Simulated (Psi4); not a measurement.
**wB97X-D/cc-pVTZ (sweep point 8) run of C2H3B (BH2(CCH))**

Aim: the vertical ionisation energy of C2H3B (BH2(CCH)) at wB97X-D/cc-pVTZ (sweep point 8), from 2 runs. 

The results are computed with Psi4 1.11.

4 further runs of the same task are left out: 4 set aside as unsound or not needed.

## 1. The system as given

The species is C2H3B (6 atoms), meant as a singlet with charge 0. As SMILES, `[H]B([H])C#C`. The shape is that of a GFN2-xTB optimisation.

Bond lengths: B1–C4 1.497 Å, C4–C5 1.207 Å, B1–H2 1.170 Å, B1–H3 1.170 Å, C5–H6 1.052 Å. Angles: B1–C4–C5 179.9°, H2–B1–C4 119.5°, H3–B1–C4 119.5°, C4–C5–H6 179.8°, H2–B1–H3 121.0°.

## 2. The energy at wB97X-D/cc-pVTZ (sweep point 8)

The input, c2h3b.in:

```
memory 1600 MB

molecule geom {
  B      0.568000     0.981560     0.005360
  H      1.733690     0.971960     0.100340
  H     -0.021130     1.988210    -0.085920
  C     -0.181700    -0.313780    -0.000530
  C     -0.784880    -1.359230    -0.006870
  H     -1.313990    -2.268710    -0.012390
  units angstrom
  symmetry c1
}

set {
  puream               true
  scf_type             pk
  dft_radial_points    250
  dft_spherical_points 1202
}

energy("wb97x-d/cc-pVTZ")
```

Launch:

```bash
$ psi4 c2h3b.in c2h3b.out -n 1
```

c2h3b.out:

```text
[...]
  Running in c1 symmetry.
[...]
  Nuclear repulsion =   47.010411207859988
[...]
  Multiplicity = 1
[...]
  Nalpha       = 10
  Nbeta        = 10
[...]
    Number of basis functions: 132
[...]
   @RKS iter   1:  -102.66260234360337   -9.31463e-01   3.60386e-03 DIIS/ADIIS
[...]
   @RKS iter   7:  -102.77372411750351   -7.30972e-07   7.70766e-07 DIIS
[...]
    Orbital Energies [Eh]
    ---------------------
    Doubly Occupied:
       1A    -10.306701     2A    -10.284710     3A     -6.872609
       4A     -0.862387     5A     -0.680324     6A     -0.613983
       7A     -0.489423     8A     -0.467125     9A     -0.394872
      10A     -0.365274
[...]
  @RKS Final Energy:  -102.77372411750351
   => Energetics <=
    Nuclear Repulsion Energy =             47.0104112078599883
    One-Electron Energy =                -229.5299004193645658
    Two-Electron Energy =                  90.6033176304643177
    DFT Exchange-Correlation Energy =     -10.8567067428130883
    Empirical Dispersion Energy =          -0.0008457936501509
    VV10 Nonlocal Energy =                  0.0000000000000000
    Total Energy =                       -102.7737241175035052
[...]
 Multipole Moments:
 ------------------------------------------------------------------------------------
     Multipole            Electronic (a.u.)      Nuclear  (a.u.)        Total (a.u.)
 ------------------------------------------------------------------------------------
 L = 1.  Multiply by 2.5417464519 to convert [e a0] to [Debye]
 Dipole X            :         -0.2500597            0.0735954           -0.1764643
 Dipole Y            :         -0.4342305            0.1311336           -0.3030969
 Dipole Z            :         -0.0000164           -0.0018526           -0.0018690
 Magnitude           :                                                    0.3507291
[...]
```

Wall time 1.8 min (1 thread of Intel Xeon Platinum 8488C (Sapphire Rapids), shared host); peak memory 1.4 GiB.

## 3. The doublet cation at the same level

The input, calc.dat:

```
memory 1600 mb

molecule {
  1 2
  B      0.568000     0.981560     0.005360
  H      1.733690     0.971960     0.100340
  H     -0.021130     1.988210    -0.085920
  C     -0.181700    -0.313780    -0.000530
  C     -0.784880    -1.359230    -0.006870
  H     -1.313990    -2.268710    -0.012390
  symmetry c1
}

set globals {
  basis                cc-pVTZ
  reference            uks
  puream               true
  scf_type             pk
  dft_radial_points    250
  dft_spherical_points 1202
  maxiter              150
}

E, wfn = energy("wb97x-d", return_wfn=True)
print_variables()
```

Launch:

```bash
$ psi4 calc.dat calc.out -n 1
```

calc.out:

```text
[...]
  Running in c1 symmetry.
[...]
  Nuclear repulsion =   47.010411207859988
[...]
  Multiplicity = 2
[...]
  Nalpha       = 10
  Nbeta        = 9
[...]
    Number of basis functions: 132
[...]
   @UKS iter   1:  -102.31683929411589   -5.85700e-01   2.64366e-03 ADIIS/DIIS
[...]
   @UKS iter  10:  -102.38629836176051   -2.57330e-08   2.62648e-07 DIIS
[...]
   @S^2 Observed:                7.559853134E-01
[...]
    Orbital Energies [Eh]
    ---------------------
    Alpha Occupied:
       1A    -10.643507     2A    -10.613781     3A     -7.130898
       4A     -1.198932     5A     -0.961035     6A     -0.898059
       7A     -0.749348     8A     -0.748322     9A     -0.698179
      10A     -0.670086
    Alpha Virtual:
      11A     -0.265615    12A     -0.192700    13A     -0.098106
      14A     -0.052331    15A     -0.032933    16A      0.017931
      17A      0.027948    18A      0.044251    19A      0.080520
      20A      0.088306    21A      0.093655    22A      0.118101
      23A      0.171835    24A      0.210684    25A      0.214528
[...]
  @UKS Final Energy:  -102.38629836176051
   => Energetics <=
    Nuclear Repulsion Energy =             47.0104112078599883
    One-Electron Energy =                -223.7160564691549780
    Two-Electron Energy =                  85.0130941080926874
    DFT Exchange-Correlation Energy =     -10.6929014149080466
    Empirical Dispersion Energy =          -0.0008457936501509
    VV10 Nonlocal Energy =                  0.0000000000000000
    Total Energy =                       -102.3862983617605096
[...]
 Multipole Moments:
 ------------------------------------------------------------------------------------
     Multipole            Electronic (a.u.)      Nuclear  (a.u.)        Total (a.u.)
 ------------------------------------------------------------------------------------
 L = 1.  Multiply by 2.5417464519 to convert [e a0] to [Debye]
 Dipole X            :         -0.3043213            0.0735954           -0.2307259
 Dipole Y            :         -0.5291374            0.1311336           -0.3980039
 Dipole Z            :         -0.0007181           -0.0018526           -0.0025707
 Magnitude           :                                                    0.4600523
[...]
```

Wall time 3.6 min (1 thread of Intel Xeon Platinum 8488C (Sapphire Rapids), shared host); peak memory 1.4 GiB.

## 4. Outcome

At wB97X-D/cc-pVTZ (sweep point 8):

| quantity | value |
| --- | --- |
| singlet C2H3B: total energy | -102.77372 Eh |
| singlet C2H3B: dipole moment | 0.89 D |
| singlet C2H3B: HOMO energy | -9.94 eV |
| singlet C2H3B: LUMO energy | -0.47 eV |
| singlet C2H3B: HOMO–LUMO gap | 9.47 eV |
| singlet C2H3B: dispersion energy | -2.22 kJ/mol |
| doublet cation: total energy | -102.38630 Eh |
| doublet cation: HOMO energy (highest over α and β) | -18.23 eV |
| doublet cation: LUMO energy (lowest over α and β) | -11.13 eV |
| doublet cation: dispersion energy | -2.22 kJ/mol |
| doublet cation: ⟨S²⟩ | 0.756 |
| vertical ionisation energy (to the doublet cation) | 10.542 eV |

**Reading.** Removing an electron at fixed nuclei costs 10.54 eV (243 kcal/mol). −ε(HOMO) before ionisation, 9.94 eV, is 0.60 eV below this ionisation energy.
